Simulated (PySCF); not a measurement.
C4H10S.
Bonds: C1–C2, C2–C3, C3–C4, C4–S5. Hydrogens: H6, H7, H8 on C1; H9, H10 on C2; H11, H12 on C3; H13, H14 on C4; H15 on S5.

The same species was optimised twice, with GFN2-xTB and with PBE0-D3(BJ)/def2-SVP (PySCF), and the same property calculations (PySCF, gas phase) were run on both structures.

```
     coordinate  GFN2-xTB  PBE0-D3(BJ)/def2-SVP  change
     S5–H15 (Å)     1.332                 1.351  +0.019
      C1–H6 (Å)     1.088                 1.102  +0.014
      C1–H8 (Å)     1.088                 1.102  +0.014
      C1–H7 (Å)     1.087                 1.100  +0.013
     C4–H14 (Å)     1.090                 1.102  +0.012
     C2–H10 (Å)     1.092                 1.104  +0.012
      C2–H9 (Å)     1.093                 1.104  +0.011
     C3–H11 (Å)     1.094                 1.105  +0.011
     C4–H13 (Å)     1.091                 1.102  +0.011
     C3–H12 (Å)     1.092                 1.103  +0.011
      C4–S5 (Å)     1.827                 1.819  -0.008
      C2–C3 (Å)     1.528                 1.524  -0.004
      C1–C2 (Å)     1.524                 1.521  -0.003
      C3–C4 (Å)     1.520                 1.519  -0.001
 H13–C4–H14 (°)     108.9                 106.4    -2.5
   C3–C4–S5 (°)     112.3                 114.6    +2.3
  H9–C2–H10 (°)     107.6                 105.7    -1.9
 H11–C3–H12 (°)     107.7                 105.8    -1.9
   C1–C2–C3 (°)     111.5                 113.1    +1.6
  S5–C4–H13 (°)     107.8                 109.4    +1.6
   C2–C3–C4 (°)     111.4                 113.0    +1.6
   C2–C1–H7 (°)     110.5                 111.6    +1.1
C1–C2–C3–C4 (°)      -179                   180      -1
C2–C3–C4–S5 (°)      -179                  -177      +2
```

Rotational constants: A = 15950, B = 1335, C = 1279 MHz (GFN2-xTB) against A = 16290, B = 1312, C = 1260 MHz (PBE0-D3(BJ)/def2-SVP).

On the GFN2-xTB structure: HOMO (eV) -6.70 [PBE0/pcSseg-1]; LUMO (eV) 0.70 [PBE0/pcSseg-1]; dipole (D) 1.93 [PBE0/pcSseg-1]; GIAO shielding of C1 (ppm) 169.9 [PBE0/pcSseg-1]; GIAO shielding of C2 (ppm) 158.8 [PBE0/pcSseg-1]; GIAO shielding of C3 (ppm) 141.6 [PBE0/pcSseg-1]; GIAO shielding of C4 (ppm) 154.6 [PBE0/pcSseg-1]; GIAO shielding of S5 (ppm) 578.5 [PBE0/pcSseg-1].

Task: What do these properties become on the PBE0-D3(BJ)/def2-SVP structure?

Result: 
| property | level | on GFN2-xTB | on PBE0-D3(BJ)/def2-SVP | change |
| --- | --- | --- | --- | --- |
| HOMO (eV) | PBE0/pcSseg-1 | -6.70 | -6.75 | -0.05 |
| LUMO (eV) | PBE0/pcSseg-1 | 0.70 | 0.65 | -0.05 |
| dipole (D) | PBE0/pcSseg-1 | 1.93 | 1.87 | -0.06 |
| energy, GFN2-xTB geometry as zero (kcal/mol) | PBE0/pcSseg-1 | 0.0 | -0.7 | -0.7 |
| GIAO shielding of C1 (ppm) | PBE0/pcSseg-1 | 169.9 | 168.1 | -1.8 |
| GIAO shielding of C2 (ppm) | PBE0/pcSseg-1 | 158.8 | 158.0 | -0.8 |
| GIAO shielding of C3 (ppm) | PBE0/pcSseg-1 | 141.6 | 141.4 | -0.2 |
| GIAO shielding of C4 (ppm) | PBE0/pcSseg-1 | 154.6 | 153.6 | -1.0 |
| GIAO shielding of S5 (ppm) | PBE0/pcSseg-1 | 578.5 | 573.9 | -4.6 |

The heavy atoms differ by 0.027 Å rms after alignment. Among all bonds S5–H15 changes most (+0.019 Å). Changes are differences of the printed values. Neither structure is proved a minimum here.

Conformer computed: `[CH3:1][CH2:2][CH2:3][CH2:4][SH:5]`: C1–C2–C3–C4 180°, C2–C3–C4–S5 -177°, H–S5–C4–C3 -64°.

Wall time of the runs with 15 atoms in the input: PBE0/pcSseg-1 NMR shielding (2 runs), 13 to 25 s each on one thread (processor not recorded); PBE0-D3(BJ)/def2-SVP geometry optimisation, 58 s on one thread of Arm Neoverse V1. Each time covers all that its run computed. Some hosts were shared with other jobs, which can slow a run.
